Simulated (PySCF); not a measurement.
# CHCl (SMILES [CH]Cl): ROCCSD(T)/STO-3G

What is the energy change on altering one bond length of CHCl at ROCCSD(T)/STO-3G? 

Program for the calculation: PySCF 2.14.0.

11 further runs of the same task are left out: 1 that didn't finish, 10 set aside as unsound or not needed.

### 1 The molecule

CHCl: 3 atoms, total charge 0, spin state triplet. SMILES: `[CH]Cl`. Geometry: relaxed at GFN2-xTB.

Bond lengths: C1–Cl2 1.629 Å, C1–H3 1.069 Å. Angles: Cl2–C1–H3 126.4°.

### 2 The energy at ROCCSD(T)/STO-3G

Contents of run.py:

```python
from pyscf import gto, scf, cc

system = gto.M(
    atom='''
C     -0.414587    -0.653675    -0.293134
Cl     2.203458    -0.038456     1.203321
H     -1.788871     0.692131    -0.910187
''',
    spin=2,
    unit='bohr',
    verbose=4,
    max_memory=1860,
    basis='sto-3g',
)

myscf = scf.ROHF(system)
myscf.conv_tol = 1e-10
myscf.kernel()
if not myscf.converged:
    myscf = myscf.newton().run(myscf.mo_coeff, myscf.mo_occ)

mycc = cc.CCSD(myscf, frozen=6)
mycc.kernel()
e_t = mycc.ccsd_t()
energy = mycc.e_tot + e_t
print('E = %.10f Eh' % energy)
```

The run is started by

```bash
OMP_NUM_THREADS=1 python run.py
```

Log:

```text
PySCF version 2.14.0

[INPUT] num. atoms = 3
[INPUT] num. electrons = 24
[INPUT] charge = 0
[INPUT] spin (= nelec alpha-beta = 2S) = 2
[INPUT] symmetry False subgroup None
[INPUT] Mole.unit = bohr
[INPUT] Symbol           X                Y                Z      unit          X                Y                Z       unit  Magmom
[INPUT]  1 C     -0.219389992344  -0.345909913348  -0.155119832546 AA   -0.414587000000  -0.653675000000  -0.293134000000 Bohr   0.0
[INPUT]  2 Cl     1.166019758819  -0.020350038823   0.636770050621 AA    2.203458000000  -0.038456000000   1.203321000000 Bohr   0.0
[INPUT]  3 H     -0.946629766476   0.366259952171  -0.481650218076 AA   -1.788871000000   0.692131000000  -0.910187000000 Bohr   0.0

nuclear repulsion = 39.8272855812112
number of shells = 9
number of NR pGTOs = 45
number of NR cGTOs = 15
basis = sto-3g
ecp = {}

[... 35 lines left out ...]
converged SCF energy = -492.430543802095
[... 1 line left out ...]
WARN: RCCSD method does not support ROHF method. ROHF object is converted to UHF object and UCCSD method is called.
[... 12 lines left out ...]
Init t2, MP2 energy = -0.0303838890803382
[... 13 lines left out ...]
UCCSD converged
[... 2 lines left out ...]
E = -492.4778729386 Eh
```

It took 0.62 s on 1 thread of Arm Neoverse V2, shared host; peak memory 0.12 GiB.

### 3 The distorted shape

Contents of job.py:

```python
from pyscf import gto, scf, cc

mol = gto.M(
    atom=[
    ('C', (1.089641, -1.627815, 0.432633)),
    ('Cl', (2.475051, -1.302255, 1.224523)),
    ('H', (-0.946630, 0.366260, -0.481650)),
],
    spin=2,
    basis='sto-3g',
    max_memory=1860,
    verbose=4,
)

hf = scf.ROHF(mol)
hf.conv_tol = 1e-10
hf.kernel()
if not hf.converged:
    hf = hf.newton().run(hf.mo_coeff, hf.mo_occ)

mycc = cc.CCSD(hf, frozen=6)
mycc.kernel()
e_t = mycc.ccsd_t()
e_final = mycc.e_tot + e_t
print('Final energy', e_final)
```

The run is started by

```bash
OMP_NUM_THREADS=1 python job.py
```

Log:

```text
PySCF version 2.14.0

[INPUT] num. atoms = 3
[INPUT] num. electrons = 24
[INPUT] charge = 0
[INPUT] spin (= nelec alpha-beta = 2S) = 2
[INPUT] symmetry False subgroup None
[INPUT] Mole.unit = angstrom
[INPUT] Symbol           X                Y                Z      unit          X                Y                Z       unit  Magmom
[INPUT]  1 C      1.089641000000  -1.627815000000   0.432633000000 AA    2.059123064097  -3.076124531459   0.817557882449 Bohr   0.0
[INPUT]  2 Cl     2.475051000000  -1.302255000000   1.224523000000 AA    4.677168534331  -2.460905294345   2.314013103231 Bohr   0.0
[INPUT]  3 H     -0.946630000000   0.366260000000  -0.481650000000 AA   -1.788871441297   0.692131090383  -0.910186587897 Bohr   0.0

nuclear repulsion = 36.3592309551941
number of shells = 9
number of NR pGTOs = 45
number of NR cGTOs = 15
basis = sto-3g
ecp = {}

[... 37 lines left out ...]
converged SCF energy = -492.273378543878
[... 1 line left out ...]
WARN: RCCSD method does not support ROHF method. ROHF object is converted to UHF object and UCCSD method is called.
[... 12 lines left out ...]
Init t2, MP2 energy = -0.0359702970183319
[... 24 lines left out ...]
UCCSD converged
[... 2 lines left out ...]
Final energy -492.3279063194617
```

Run time: 0.66 s. Hardware: 1 thread of Arm Neoverse V2, shared host; peak memory 0.12 GiB.

### 4 Results

Level: ROCCSD(T)/STO-3G, 6 core orbitals frozen.

```
                                                         quantity          value
                                        first shape: total energy  -492.47787 Eh
                first shape: dipole moment (Hartree–Fock density)         1.44 D
         first shape: correlation energy (6 core orbitals frozen)      -47.3 mEh
                                      first shape: (T) correction      -0.67 mEh
                   first shape: ⟨S²⟩ of the reference determinant          2.000
                                       first shape: T1 diagnostic          0.016
                                    distorted shape: total energy  -492.32791 Eh
            distorted shape: dipole moment (Hartree–Fock density)         0.11 D
     distorted shape: correlation energy (6 core orbitals frozen)      -54.5 mEh
                                  distorted shape: (T) correction      -2.27 mEh
               distorted shape: ⟨S²⟩ of the reference determinant          2.000
                                   distorted shape: T1 diagnostic          0.017
energy change with the C1–H3 bond stretched from 1.069 to 2.993 Å       4.081 eV
```

What this shows: With the C1–H3 bond stretched from 1.069 to 2.993 Å the energy rises by 4.08 eV (394 kJ/mol). The first shape isn't relaxed at this level, so the change isn't measured from a minimum. The minimal basis adds a large error of its own. Mulliken charges (first shape) of the mean-field density run from -0.09 on Cl2 to +0.09 on H3; they depend strongly on the basis. The triples (first shape) make up 1.4 % of the correlation energy. Mulliken charges (distorted shape) of the mean-field density run from -0.10 on Cl2 to +0.10 on C1. The triples (distorted shape) make up 4.2 % of the correlation energy.
